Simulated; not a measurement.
# doublet [H2O3]+ at 6 levels

We compute a comparison of 6 runs (U-revPBE/STO-3G, U-wB97M-V/STO-3G, U-wB97X/STO-3G, UB2PLYP/STO-3G, UCAM-B3LYP/STO-3G, USVWN5/STO-3G) of doublet [H2O3]+. 

Program for the calculation: unnamed code.

27 further runs of the same task are left out: 2 that didn't finish, 25 set aside as unsound or not needed.

**1. The system as given**

[H2O3]+ has 5 atoms, charge +1, and is taken as a doublet. SMILES of the parent species: `OOO`. Geometry: relaxed at PBE0-D4/def2-TZVP. This is one conformer, not always the lowest. That shape belongs to the parent species and isn't relaxed for this state.

Bond lengths: O1–O2 1.403 Å, O2–O3 1.403 Å, O1–H4 0.968 Å, O3–H5 0.968 Å. Angles: O1–O2–O3 108.0°, O2–O1–H4 102.8°, O2–O3–H5 102.8°.

**2. A single-point energy at U-revPBE/STO-3G (run 1)**

Input file molecule.yaml:

```yaml
crystal:
  periodic: [false, false, false]
  atoms:
    - {symbol: O, position_ang: [-0.968320, -0.699970, -0.146130]}
    - {symbol: O, position_ang: [-0.133650, -0.043580, 0.770240]}
    - {symbol: O, position_ang: [1.173090, -0.066850, 0.261080]}
    - {symbol: H, position_ang: [-1.310410, 0.028200, -0.685190]}
    - {symbol: H, position_ang: [1.239280, 0.782200, -0.199990]}
basis:
  gaussian: {orbitals: STO-3G}
total_charge: 1
magnetization: {spin_polarized: true, initial_magnetization: 1}
hamiltonian: {xc: {name: revPBE}}
accuracy: high
```

The run is started by

```sh
$ dft run molecule.yaml --threads 1 --pin off --max-ram 3480MiB --events-out events.jsonl --progress --plain --runs-dir runs
```

Output:

```text
Warning: RAYON_NUM_THREADS=1 ignored (pool sized by the plan → 1); use --threads N
Functional definition: revPBE
  name "revPBE"
  parameter kappa = 1.245
  parameter beta = 0.06672455060314922
  exchange = pbe_x(kappa = kappa, mu = beta*pi^2/3)
  correlation = pbe_c(beta = beta)
297 factors; integrals over basis functions are off by at most 4.4e-8 eV
mean field evaluation 1: about -6072.4227 eV, gradient 2.1e1 eV
mean field evaluation 2: about -6056.4292 eV, gradient 5.3e1 eV
mean field evaluation 4: about -6075.0135 eV, gradient 3.0e0 eV
mean field evaluation 8: about -6075.0136 eV, gradient 3.0e0 eV
mean field evaluation 16: about -6075.0196 eV, gradient 1.2e-5 eV
mean field evaluation 32: about -6075.0069 eV, gradient 2.5e-1 eV
mean field -6075.01957450 eV, -223.2528515668 hartree, gradient 2.8e-8 eV, S^2 0.752011; 6 other end points of the search recorded, 0 dependent functions left out
reference -6075.01957635 eV, -223.2528516348 hartree; 13, 12 occupied and 4, 5 virtual orbitals, 297 factors
Total energy: -6075.01957635 eV, -223.2528516348 hartree
```

Run time: 3.3 s. Hardware: 1 thread of Arm Neoverse V1, shared host; peak memory 0.12 GiB.

**3. The energy at U-wB97M-V/STO-3G (run 2)**

Edit molecule.yaml of step 2 so:

```diff
@@ -12,3 +12,3 @@
 magnetization: {spin_polarized: true, initial_magnetization: 1}
-hamiltonian: {xc: {name: revPBE}}
+hamiltonian: {xc: {name: wB97M-V}}
 accuracy: high
```

The run is started by

```sh
$ dft run molecule.yaml --threads 1 --pin off --max-ram 3480MiB --events-out events.jsonl --progress --plain --runs-dir runs
```

Output, cut to the lines that bear on the results:

```text
Warning: RAYON_NUM_THREADS=1 ignored (pool sized by the plan → 1); use --threads N
Functional definition: wB97M-V
  name "wB97M-V"
[...]
  gx(w, u) = 1 - cx + cx01*u + cx10*w
  gss(w, u) = css00 + css04*u^4 + css10*w + css20*w^2 + css43*w^4*u^3
  gos(w, u) = cos00 + cos10*w + (cos20 + cos21*u)*w^2 + (cos60 + cos61*u)*w^6
[...]
      + integral(e_c_pw_mod_opposite_spin*gos(b97_w_opposite, b97_u_opposite)) + vv10(b, c)
297 factors; integrals over basis functions are off by at most 4.4e-8 eV
130 factors; integrals over basis functions are off by at most 8.4e-10 eV
[...]
mean field -6075.83583139 eV, -223.2828484540 hartree, gradient 7.6e-8 eV, S^2 0.752622; 4 other end points of the search recorded, 0 dependent functions left out
reference -6075.83583314 eV, -223.2828485185 hartree; 13, 12 occupied and 4, 5 virtual orbitals, 297 factors
Total energy: -6075.83583314 eV, -223.2828485185 hartree
```

It took 37 s on 1 thread of Arm Neoverse V1, shared host; peak memory 0.45 GiB.

Runs 3 to 4 aren't shown in full; the table further down has their settings and results.

**4. A single-point energy at UCAM-B3LYP/STO-3G (run 5)**

Input file in.yaml:

```yaml
crystal:
  periodic: [false, false, false]
  atoms:
    - {symbol: O, position_ang: [-0.968320, -0.699970, -0.146130]}
    - {symbol: O, position_ang: [-0.133650, -0.043580, 0.770240]}
    - {symbol: O, position_ang: [1.173090, -0.066850, 0.261080]}
    - {symbol: H, position_ang: [-1.310410, 0.028200, -0.685190]}
    - {symbol: H, position_ang: [1.239280, 0.782200, -0.199990]}
basis:
  gaussian: {orbitals: STO-3G}
total_charge: 1
magnetization: {spin_polarized: true, initial_magnetization: 1}
hamiltonian: {xc: {name: CAM-B3LYP}}
accuracy: high
```

The run is started by

```sh
$ dft run in.yaml --threads 1 --pin off --max-ram 3480MiB --events-out events.jsonl --progress --plain --runs-dir runs
```

Output, cut to the lines that bear on the results:

```text
Warning: RAYON_NUM_THREADS=1 ignored (pool sized by the plan → 1); use --threads N
Functional definition: CAM-B3LYP
  name "CAM-B3LYP"
[...]
297 factors; integrals over basis functions are off by at most 4.4e-8 eV
141 factors; integrals over basis functions are off by at most 6.5e-10 eV
[...]
mean field -6072.94352173 eV, -223.1765580345 hartree, gradient 6.6e-8 eV, S^2 0.753642; 4 other end points of the search recorded, 0 dependent functions left out
reference -6072.94353254 eV, -223.1765584319 hartree; 13, 12 occupied and 4, 5 virtual orbitals, 297 factors
Total energy: -6072.94353254 eV, -223.1765584319 hartree
```

It took 3 s on 1 thread of Arm Neoverse V1, shared host; peak memory 0.12 GiB.

**5. A single-point energy at USVWN5/STO-3G (run 6)**

Input file input.yaml:

```yaml
crystal:
  periodic: [false, false, false]
  atoms:
    - {symbol: O, position_ang: [-0.968320, -0.699970, -0.146130]}
    - {symbol: O, position_ang: [-0.133650, -0.043580, 0.770240]}
    - {symbol: O, position_ang: [1.173090, -0.066850, 0.261080]}
    - {symbol: H, position_ang: [-1.310410, 0.028200, -0.685190]}
    - {symbol: H, position_ang: [1.239280, 0.782200, -0.199990]}
basis:
  gaussian:
    orbitals: STO-3G
total_charge: 1
magnetization:
  spin_polarized: true
  initial_magnetization: 1
hamiltonian:
  xc: {name: SVWN5}
accuracy: high
```

The run is started by

```sh
$ dft run input.yaml --threads 1 --pin off --max-ram 3480MiB --events-out events.jsonl --progress --plain --runs-dir runs
```

Output:

```text
Warning: RAYON_NUM_THREADS=1 ignored (pool sized by the plan → 1); use --threads N
Functional definition: SVWN5
  name "SVWN5"
  exchange = slater_x
  correlation = vwn5_c
297 factors; integrals over basis functions are off by at most 4.4e-8 eV
mean field evaluation 1: about -6028.8680 eV, gradient 2.1e1 eV
mean field evaluation 2: about -6012.9297 eV, gradient 5.3e1 eV
mean field evaluation 4: about -6029.7358 eV, gradient 1.5e1 eV
mean field evaluation 8: about -6030.7017 eV, gradient 1.2e1 eV
mean field evaluation 16: about -6031.4807 eV, gradient 1.3e-2 eV
mean field evaluation 32: about -6031.4777 eV, gradient 9.0e-2 eV
mean field -6031.48075049 eV, -221.6528292961 hartree, gradient 4.8e-8 eV, S^2 0.750697; 6 other end points of the search recorded, 0 dependent functions left out
reference -6031.48075192 eV, -221.6528293485 hartree; 13, 12 occupied and 4, 5 virtual orbitals, 297 factors
Total energy: -6031.48075192 eV, -221.6528293485 hartree
```

Run time: 2.2 s. Hardware: 1 thread of Arm Neoverse V1, shared host; peak memory 0.1 GiB.

**6. All runs side by side**

```
run              level  frozen core orbitals  energy (Eh)   ⟨S²⟩  wall time
  1    U-revPBE/STO-3G                     –  -223.252852  0.752      3.3 s
  2   U-wB97M-V/STO-3G                     –  -223.282849  0.753       37 s
  3     U-wB97X/STO-3G                     –  -223.246427  0.753       12 s
  4     UB2PLYP/STO-3G                     3  -222.989384  0.754      2.4 s
  5  UCAM-B3LYP/STO-3G                     –  -223.176558  0.754        3 s
  6      USVWN5/STO-3G                     –  -221.652829  0.751      2.2 s
```

**7. Results**

```
           quantity          value
run 6: total energy  -221.65283 Eh
        run 6: ⟨S²⟩          0.751
```

Totals of different functionals can't be ranked against each other. In runs 1, 2, 3, 4, 5, 6 the basis is minimal, so the values are rough. All runs together took 60 s, the longest 37 s.
